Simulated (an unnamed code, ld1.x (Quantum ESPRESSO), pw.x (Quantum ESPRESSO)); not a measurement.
Cm: does the PAW potential hold in the solid?

```
Element                 : curium
Generator               : ld1.x (Quantum ESPRESSO) 7.5
Type                    : PAW
Functional              : LDA (PW92)
Relativity              : scalar-relativistic
Frozen core             : [Xe] 4f14 5d10 6s2
Valence charge          : 16
Reference configuration : 5f7 6p6 6d1 7s2 7p0
Partial waves           : 7s (bound): rcut 3.25, rcutus 3.70 bohr; 7s channel at 0.05 Ry: rcut 3.25, rcutus 3.70 bohr; 6p (bound): rcut 2.20, rcutus 2.65 bohr; 7p (bound, empty): rcut 2.20, rcutus 2.65 bohr; 6d (bound): rcut 3.30, rcutus 3.70 bohr; 6d channel at 4.8 Ry: rcut 3.30, rcutus 3.70 bohr; 5f (bound): rcut 1.40, rcutus 1.65 bohr; 5f channel at 0.05 Ry: rcut 1.40, rcutus 1.65 bohr
Local potential         : all-electron potential smoothed inside 3.05 bohr (lloc = -1)
Core correction         : Bessel-smoothed model core inside 0.80 bohr
Augmentation charge     : BESSEL, radius 1.30 bohr
```

Atomic tests: cutoffs needed: 55 Ry and 100 Ry (the cutoffs (Ry, on a coarse ladder) from which the occupation-weighted sum of valence levels, in a spherical-Bessel basis at the reference potential, stays within 10 and 1 mRy of its value at 400 Ry); ghost test: no extra level below or beside the all-electron valence levels (s, p, d, f tested) (spherical-Bessel basis up to 400 Ry, 20 bohr box); configuration tests: test run stopped at test 4 of 9 (negative rho), 1 before it not solved.

Crystal test: bcc Cm in pw.x 7.5, no spin, 12³ k-points, Fermi–Dirac smearing 0.01 Ry, cutoffs 120/900 Ry. The reference is all-electron LAPW (unnamed code) with the same functional, mesh and smearing; V0 and B0 come from Birch–Murnaghan fits to the pressures at five volumes. Errors are pseudo minus all-electron; Δ is the rms difference of the E(V) curves that follow from these fits, minima aligned, over ±6 % about the mean V0. Mesh and smearing are coarse, so the numbers serve the comparison and aren't converged zero-temperature values; the lattice is a test structure that the element need not adopt. Spin polarisation and strong correlation are left out, which matters for this element.

The all-electron pressure does not pass through zero within these volumes, so pressures are compared.

Task: How far does the potential miss the all-electron equation of state?

Result: mean pressure error (GPa): +5.14. The largest radius (3.70 bohr) exceeds half the bond length (3.20 bohr), so the spheres overlap, which is one possible source of error among others. This is a poor potential for the solid. Atomic configuration tests: test run stopped at test 4 of 9 (negative rho), 1 before it not solved.

| V (Å³/atom) | P all-electron (GPa) | P pseudo (GPa) |
| --- | --- | --- |
| 28.474 | -19.28 | -13.13 |
| 29.224 | -18.67 | -13.09 |
| 29.973 | -18.08 | -13.00 |
| 30.722 | -17.51 | -12.87 |
| 31.472 | -16.96 | -12.72 |

Task: At the middle volume, how do free energy and pressure move when the wave cutoff is lowered (ecutrho held at 900 Ry)?

Result:

```tsv
cutoff (Ry)	shift of F (meV/atom)	shift of P (GPa)
54	+160.1	-0.01
72	+43.2	-1.52
96	+10.9	-0.09
```

The run at the middle volume (72 k-points, 22 iterations) took about 4.8 min on one core of a shared host (Neoverse-V1, 32 threads, 247 GiB, load 12).
